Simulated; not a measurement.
Two structures of CH₇N₃, closed shell, reached by relaxing down either side of one saddle point (PBE0-D4/def2-TZVP). Energies are electronic, without zero-point energy. Computed with an electronic-structure code (basis: def2-TZVPP and def2-QZVPP); correlated methods freeze the cores. Extrapolation: Hartree–Fock as exp(−7.88 √X), correlation as X^−2.97. First:

| atom | x (Å) | y (Å) | z (Å) |
| --- | --- | --- | --- |
| H1 | -0.2270 | 0.4595 | 0.9835 |
| N2 | 0.7713 | 0.6533 | 0.8966 |
| C3 | 1.4208 | 0.2328 | -0.2049 |
| H4 | 2.4878 | 0.4858 | -0.2080 |
| N5 | 0.8431 | -0.4002 | -1.1537 |
| H6 | -1.2257 | -0.5771 | -0.5439 |
| N7 | -1.8954 | -0.3515 | 0.1948 |
| H8 | 1.2637 | 1.1444 | 1.6157 |
| H9 | 1.5050 | -0.6247 | -1.8863 |
| H10 | -2.6410 | 0.1961 | -0.2164 |
| H11 | -2.3024 | -1.2185 | 0.5225 |

Second:

| atom | x (Å) | y (Å) | z (Å) |
| --- | --- | --- | --- |
| H1 | -1.2303 | 0.1149 | 0.7798 |
| N2 | 0.8438 | 0.7024 | 0.9986 |
| C3 | 1.4236 | 0.2959 | -0.0658 |
| H4 | 2.4823 | 0.4784 | -0.2853 |
| N5 | 0.7901 | -0.4147 | -1.0187 |
| H6 | -0.2144 | -0.5702 | -0.9236 |
| N7 | -1.8981 | -0.3569 | 0.1664 |
| H8 | 1.4967 | 1.1993 | 1.5921 |
| H9 | 1.2569 | -0.6234 | -1.8791 |
| H10 | -2.6404 | 0.2966 | -0.0494 |
| H11 | -2.3102 | -1.1225 | 0.6849 |

Task: Which bonds change from the first to the second?

Result: CH₄N₂ ([NH][CH][NH2]) + NH₃ → CH₄N₂ ([NH][CH][NH2]) + NH₃; bonds formed: H1–N7, N5–H6; bonds broken: H1–N2, H6–N7.

Task: Give the saddle point's structure and its height above each. (To be estimated.)

Result: The calculation gives: 22.90 kcal/mol above the first and 22.93 kcal/mol above the second (CCSD(T) at an estimated basis limit (MP2 extrapolated from triple and quadruple zeta, plus CCSD(T) − MP2 in triple zeta)).
```
11
angstrom
H -0.7635 0.2331 0.7965
N 0.6346 0.6528 0.9603
C 1.2594 0.2378 -0.1213
H 2.3342 0.4408 -0.2249
N 0.6389 -0.4125 -1.0830
H -0.7605 -0.5209 -0.6496
N -1.5617 -0.2949 0.1505
H 1.2331 1.1358 1.6114
H 1.2404 -0.6688 -1.8497
H -2.2996 0.3184 -0.1709
H -1.9554 -1.1217 0.5807
```

T1 diagnostic: at most 0.014. The start structure is not quite a true minimum (one mode of 71i cm⁻¹).

Labels in which every atom is bracketed show which atoms are joined, not bond orders.

For scale, one of the runs: CCSD(T)/def2-TZVPP, 222 basis functions (an equivalent command: `dft run in.yaml --threads 4`). The run took 55 s on 4 CPU threads (shared host), with 3.7 GiB of host memory at its peak.
